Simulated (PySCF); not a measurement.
Isomers of C2H2N2, mass 54.022 u with the commonest isotopes. Theory: PySCF 2.14.0, PBE0-D3(BJ)/def2-SVP geometry optimisation, gas phase. One conformer each, none proved a minimum here; rigid rotors.

Question: Order these by rotational constant A, largest first.
A. N-cyanomethanimine (`N(=C)C#N`)
B. C-cyanomethanimine, `N#C/C=N\[H]`
C. C-cyanomethanimine, `[H]/N=C/C#N`

Answer: A (69604 MHz), C (63229 MHz), B (54458 MHz).

Question: Order these by dipole moment, largest first.
A. `C=NC#N` (N-cyanomethanimine)
B. C-cyanomethanimine, `[H]/N=C/C#N`
C. `[H]/N=C\C#N` (C-cyanomethanimine)

Answer: A (4.37 D), B (4.12 D), C (1.30 D).

Question: Order these by rotational constant B, smallest first.
A. C-cyanomethanimine, `[H]/N=C/C#N`
B. `C=NC#N` (N-cyanomethanimine)
C. C-cyanomethanimine (`N#C/C=N\[H]`)

Answer: A (4967 MHz), C (5077 MHz), B (5360 MHz).

```tsv
SMILES	point group	Ia (u·Å²)	Ib (u·Å²)	Ic (u·Å²)	κ	μa (D)	μb (D)	μc (D)
[H]/N=C\C#N	Cs	9.28	99.54	108.82	-0.98	1.24	0.36	0.00
C=NC#N	Cs	7.26	94.28	101.54	-0.99	4.22	1.12	0.00
[H]/N=C/C#N	Cs	7.99	101.74	109.73	-0.99	3.26	2.52	0.00
```

Cost: 3 timed runs behind this (PBE0-D3(BJ)/def2-SVP geometry optimisation; inputs of 6 atoms) took 9.2 to 10 s of wall time each, on one thread of Arm Neoverse V1 (where recorded). Some hosts were shared with other jobs.
